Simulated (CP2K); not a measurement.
# One shape, several levels: doublet C2H5B−

We compute a comparison of 4 runs (AM1, PM3, PM6, GFN1-xTB) of doublet C2H5B−. 

Program for the calculation: CP2K 2026.2.

3 further runs of the same task are left out: 1 that didn't finish, 2 set aside as unsound or not needed.

## (1) The structure to begin with

The species is C2H5B− (8 atoms), meant as a doublet with charge -1. As SMILES of the parent species, `BC=C`. Geometry: relaxed at PBE0-D4/def2-TZVP. That shape belongs to the parent species and isn't relaxed for this state.

Bond lengths: B1–C2 1.534 Å, C2–C3 1.339 Å, B1–H4 1.199 Å, B1–H5 1.197 Å, C2–H6 1.089 Å, C3–H7 1.086 Å, C3–H8 1.087 Å. Angles: B1–C2–C3 120.5°, B1–C2–H6 121.7°, C3–C2–H6 117.7°, C2–B1–H4 118.7°, C2–B1–H5 122.0°, C2–C3–H7 120.6°, C2–C3–H8 123.0°, H4–B1–H5 119.3°, H7–C3–H8 116.4°.

## (2) The energy at AM1 (run 1)

molecule.xyz reads:

```xyz
8

B     -0.619200     0.876300    -0.693900
C      0.322000     0.273500     0.357500
C      0.459500    -1.054300     0.465500
H     -1.226400     0.135900    -1.414800
H     -0.762800     2.058300    -0.813400
H      0.897400     0.899500     1.037300
H     -0.092700    -1.722500    -0.189400
H      1.114300    -1.523800     1.195500
```

molecule.inp reads:

```
&force_eval
   method QUICKSTEP
   &dft
      charge -1
      multiplicity 2
      lsd T
      &qs
         method AM1
         eps_default 1.0E-10
         &se
            &coulomb
               cutoff [angstrom] 50
               rc_range [angstrom] 0
            &end coulomb
            &exchange
               cutoff [angstrom] 50
               rc_range [angstrom] 0
            &end exchange
         &end se
      &end qs
      &poisson
         periodic NONE
         poisson_solver ANALYTIC
      &end poisson
      &scf
         scf_guess ATOMIC
         eps_scf 1.0E-07
         max_scf 100
         added_mos 8
         &diagonalization
            algorithm STANDARD
         &end diagonalization
         &mixing
            method DIRECT_P_MIXING
            alpha 0.4
         &end mixing
      &end scf
      &print
         &moments
            periodic F
            reference COM
            max_moment 1
         &end moments
         &mo ON
            energies T
            occupation_numbers T
            ndigits 6
            &each
               qs_scf 0
            &end each
            add_last NUMERIC
         &end mo
         &hirshfeld OFF
         &end hirshfeld
      &end print
   &end dft
   &subsys
      &cell
         abc 14.3 15.8 14.6
         periodic NONE
      &end cell
      &topology
         coord_file_name molecule.xyz
         coord_file_format XYZ
         &center_coordinates
         &end center_coordinates
      &end topology
   &end subsys
&end force_eval

&global
   project_name molecule
   run_type ENERGY
   print_level MEDIUM
&end global
```

The run is started by

```bash
$ OMP_NUM_THREADS=1 cp2k.psmp -i molecule.inp -o molecule.out
```

Standard output:

```text
CP2K| version string:                                       CP2K version 2026.2
[...]
 GLOBAL| Method name                                                        CP2K
[...]
 GLOBAL| Run type                                                         ENERGY
[...]
                             - Atoms:                                          8
[...]
                             - Spherical basis functions:                     17
[...]
 Number of electrons:                                                          9
[...]
     1 P_Mix/Diag. 0.40E+00    0.0     0.35494908        -9.5415378159 -9.54E+00
[...]
    31 DIIS/Diag.  0.77E-07    0.0     0.00000008       -14.4324366534 -7.82E-14
  *** SCF run converged in    31 steps ***
  Core-core repulsion energy [eV]:                            706.68923889614575
  Core Hamiltonian energy [eV]:                              -603.68430169249200
  Two-electron integral energy [eV]:                         -991.46302192742621
  Electronic energy [eV]:                                   -1099.41581265620516
  Total energy [eV]:                                         -392.72657376005935
  Atomic reference energy [eV]:                               394.33326075209612
  Heat of formation [kcal/mol]:                                37.05108516630467
[...]
 SE_DIPOLE| Moment [Debye]         -0.55332638       0.61285958      -0.60888486
 SE_DIPOLE| Derivative [a.u.]       0.00000000       0.00000000       0.00000000
 ENERGY| Total FORCE_EVAL ( QS ) energy [hartree]            -14.432436653361751
[...]
```

Run time: 0.26 s. Hardware: 1 thread of Arm Neoverse V2, shared host.

## (3) The energy at PM3 (run 2)

molecule.pdb reads:

```
HETATM    1 B    MOL A   1      -0.619   0.876  -0.694  1.00  0.00           B
HETATM    2 C    MOL A   1       0.322   0.274   0.358  1.00  0.00           C
HETATM    3 C    MOL A   1       0.460  -1.054   0.466  1.00  0.00           C
HETATM    4 H    MOL A   1      -1.226   0.136  -1.415  1.00  0.00           H
HETATM    5 H    MOL A   1      -0.763   2.058  -0.813  1.00  0.00           H
HETATM    6 H    MOL A   1       0.897   0.900   1.037  1.00  0.00           H
HETATM    7 H    MOL A   1      -0.093  -1.722  -0.189  1.00  0.00           H
HETATM    8 H    MOL A   1       1.114  -1.524   1.196  1.00  0.00           H
END
```

qs.inp reads:

```
&GLOBAL
 PROJECT_NAME qs
 RUN_TYPE ENERGY
 PRINT_LEVEL MEDIUM
&END GLOBAL
&FORCE_EVAL
 METHOD QS
 &DFT
  CHARGE -1
  MULTIPLICITY 2
  LSD T
  &QS
   METHOD PM3
   EPS_DEFAULT 1.0E-10
   &SE
    &COULOMB
     CUTOFF [angstrom] 50
     RC_RANGE [angstrom] 0
    &END COULOMB
    &EXCHANGE
     CUTOFF [angstrom] 50
     RC_RANGE [angstrom] 0
    &END EXCHANGE
   &END SE
  &END QS
  &POISSON
   PERIODIC NONE
   POISSON_SOLVER ANALYTIC
  &END POISSON
  ! SCF settings
  &SCF
   SCF_GUESS ATOMIC
   EPS_SCF 1.0E-06
   MAX_SCF 30
   &OT ON
    MINIMIZER DIIS
    PRECONDITIONER FULL_SINGLE_INVERSE
   &END OT
   &OUTER_SCF
    EPS_SCF 1.0E-06
    MAX_SCF 5
   &END OUTER_SCF
  &END SCF
  ! extra output
  &PRINT
   &MOMENTS
    PERIODIC F
    REFERENCE COM
    MAX_MOMENT 1
   &END MOMENTS
   &MO_CUBES
    NLUMO 3
    NHOMO -1
    WRITE_CUBE F
   &END MO_CUBES
   &HIRSHFELD OFF
   &END HIRSHFELD
  &END PRINT
 &END DFT
 &SUBSYS
  &CELL
   ABC [angstrom] 12.3 13.8 12.6
   PERIODIC NONE
  &END CELL
  &TOPOLOGY
   COORD_FILE_NAME molecule.pdb
   COORD_FILE_FORMAT PDB
   CONN_FILE_FORMAT OFF
   &CENTER_COORDINATES
   &END CENTER_COORDINATES
  &END TOPOLOGY
 &END SUBSYS
&END FORCE_EVAL
```

The run is started by

```bash
$ OMP_NUM_THREADS=1 cp2k.psmp -i qs.inp > qs.out 2>&1
```

Standard output:

```text
CP2K| version string:                                       CP2K version 2026.2
[...]
 GLOBAL| Method name                                                        CP2K
[...]
 GLOBAL| Run type                                                         ENERGY
[...]
                             - Atoms:                                          8
[...]
                             - Spherical basis functions:                     17
[...]
 Number of electrons:                                                          9
[...]
     1 OT DIIS     0.80E-01    0.0     0.16708923       -10.7990909390 -1.08E+01
[...]
    12 OT DIIS     0.80E-01    0.0     0.00000076       -13.6200690483 -3.63E-10
  *** SCF run converged in    12 steps ***
  Core-core repulsion energy [eV]:                            692.60584600204629
  Core Hamiltonian energy [eV]:                              -562.52539630887816
  Two-electron integral energy [eV]:                        -1001.40275343663143
  Electronic energy [eV]:                                   -1063.22677302719376
  Total energy [eV]:                                         -370.62092702514747
  Atomic reference energy [eV]:                               371.93854475209605
  Heat of formation [kcal/mol]:                                30.38498902385270
[...]
 SE_DIPOLE| Moment [Debye]         -1.49098225       1.59728531      -1.64371049
 SE_DIPOLE| Derivative [a.u.]       0.00000000       0.00000000       0.00000000
 *** WARNING in qs_scf_post_se.F:140 :: Printing of MO cube files not ***
 *** implemented for Semi-Empirical method.                           ***
 ENERGY| Total FORCE_EVAL ( QS ) energy [hartree]            -13.620069048265265
[...]
```

It took 0.97 s on 1 thread of Arm Neoverse V2, shared host.

Run 3 isn't shown in full; the table further down has it.

## (4) The energy at GFN1-xTB (run 4)

molecule.xyz is that of step 2.

gas.inp reads:

```
&GLOBAL
  PROJECT_NAME gas
  RUN_TYPE ENERGY
  PRINT_LEVEL MEDIUM
&END GLOBAL

&FORCE_EVAL
  METHOD Quickstep
  &DFT
    CHARGE -1
    MULTIPLICITY 2
    SPIN_POLARIZED T
    &QS
      METHOD XTB
      EPS_DEFAULT 1.0E-10
      &XTB
        GFN_TYPE 1
        CHECK_ATOMIC_CHARGES F
      &END XTB
    &END QS
    &POISSON
      PERIODIC NONE
      POISSON_SOLVER ANALYTIC
    &END POISSON
    &SCF
      SCF_GUESS ATOMIC
      EPS_SCF 1.0E-07
      MAX_SCF 50
      &OT
        MINIMIZER DIIS
        PRECONDITIONER FULL_ALL
      &END OT
      &OUTER_SCF
        EPS_SCF 1.0E-07
        MAX_SCF 5
      &END OUTER_SCF
    &END SCF
    &PRINT
      &MOMENTS
        PERIODIC F
        REFERENCE COM
        MAX_MOMENT 1
      &END MOMENTS
      &MO_CUBES
        NLUMO 1
        NHOMO -1
        WRITE_CUBE F
      &END MO_CUBES
      &HIRSHFELD OFF
      &END HIRSHFELD
    &END PRINT
  &END DFT
  &SUBSYS
    &CELL
      ABC 18.3 19.8 18.6
      PERIODIC NONE
    &END CELL
    &TOPOLOGY
      COORD_FILE_NAME molecule.xyz
      COORD_FILE_FORMAT XYZ
      &CENTER_COORDINATES
      &END CENTER_COORDINATES
    &END TOPOLOGY
  &END SUBSYS
&END FORCE_EVAL
```

The run is started by

```bash
$ OMP_NUM_THREADS=1 cp2k.psmp gas.inp > gas.out
```

Standard output:

```text
CP2K| version string:                                       CP2K version 2026.2
[...]
 GLOBAL| Method name                                                        CP2K
[...]
 GLOBAL| Run type                                                         ENERGY
[...]
                             - Atoms:                                          8
[...]
                             - Spherical basis functions:                     22
[...]
 Number of electrons:                                                          9
[...]
     1 OT DIIS     0.15E+00    0.0     0.01286579        -8.4225555194 -8.42E+00
[...]
    10 OT DIIS     0.15E+00    0.0     0.00000007        -8.4313857796 -1.12E-10
  *** SCF run converged in    10 steps ***
[...]
 TB_DIPOLE| Moment [Debye]          1.12570395      -1.09007303       1.24390246
 TB_DIPOLE| Derivative [a.u.]       0.00000000       0.00000000       0.00000000
[...]
 ENERGY| Total FORCE_EVAL ( QS ) energy [hartree]             -8.431385779631212
[...]
```

It took 0.38 s on 1 thread of Arm Neoverse V2, shared host.

## (5) All runs side by side

| run | level | SCF convergence threshold | iteration cap | energy (Eh) | heat of formation (kcal/mol) | wall time |
| --- | --- | --- | --- | --- | --- | --- |
| 1 | AM1 | 1e-07 | 100 | -14.432437 | 37.1 | 0.26 s |
| 2 | PM3 | 1e-06 | 30 | -13.620069 | 30.4 | 0.97 s |
| 3 | PM6 | 1e-06 | 50 | -13.507381 | 14.4 | 1.1 s |
| 4 | GFN1-xTB | 1e-07 | 50 | -8.431386 | – | 0.38 s |

## (6) Summary of results

| quantity | value |
| --- | --- |
| run 4: total energy | -8.43139 Eh |
| run 4: HOMO energy (highest over α and β) | -1.41 eV |
| run 4: dispersion energy | -4.52 kJ/mol |

What this shows: Force-field and semi-empirical energies have zeros of their own, so their totals don't compare. All runs together took 2.7 s, the longest 1.1 s.
